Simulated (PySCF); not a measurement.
**Highest orbital energy against ionisation energy along group 16**

Calculated with PySCF 2.14, no spin-orbit coupling. Each cell gives −ε(HOMO) / ΔSCF in eV; NIST values include spin-orbit coupling, (s) semi-empirical, (t) theoretical.

```json
{"species": "O (x2c-TZVPPall, spin-free X2C)", "UHF": "14.165 / 12.007", "LDA": "7.313 / 13.955", "PBE": "7.444 / 14.014", "PBE0": "9.383 / 13.814", "r2SCAN": "7.808 / 13.674", "NIST (lowest levels)": "13.618"}
{"species": "S (x2c-TZVPPall, spin-free X2C)", "UHF": "10.276 / 9.222", "LDA": "6.051 / 10.543", "PBE": "6.029 / 10.401", "PBE0": "7.331 / 10.384", "r2SCAN": "6.335 / 10.365", "NIST (lowest levels)": "10.360"}
{"species": "Se (x2c-TZVPPall, spin-free X2C)", "UHF": "9.416 / 8.543", "LDA": "5.743 / 9.888", "PBE": "5.625 / 9.631", "PBE0": "6.805 / 9.624", "r2SCAN": "5.939 / 9.686", "NIST (lowest levels)": "9.752"}
{"species": "Te (x2c-TZVPPall, spin-free X2C)", "UHF": "8.439 / 7.751", "LDA": "5.299 / 9.025", "PBE": "5.154 / 8.733", "PBE0": "6.212 / 8.745", "r2SCAN": "5.443 / 8.789", "NIST (lowest levels)": "9.010"}
{"species": "Po (x2c-TZVPPall, spin-free X2C)", "UHF": "7.944 / 7.287", "LDA": "5.108 / 8.642", "PBE": "4.915 / 8.321", "PBE0": "5.896 / 8.309", "r2SCAN": "5.153 / 8.288", "NIST (lowest levels)": "8.418"}
```

**Question.** How far is −ε(HOMO) from ΔSCF on average for each method, and why?

**Answer.** UHF 1.09 eV; LDA -4.51 eV; PBE -4.39 eV; PBE0 -3.05 eV; r2SCAN -4.02 eV. Hartree-Fock orbital energies lack relaxation and so exceed the ΔSCF value; semilocal functionals have convex E(N) from self-interaction, so their HOMO lies far too high; exact exchange moves hybrids part of the way back.
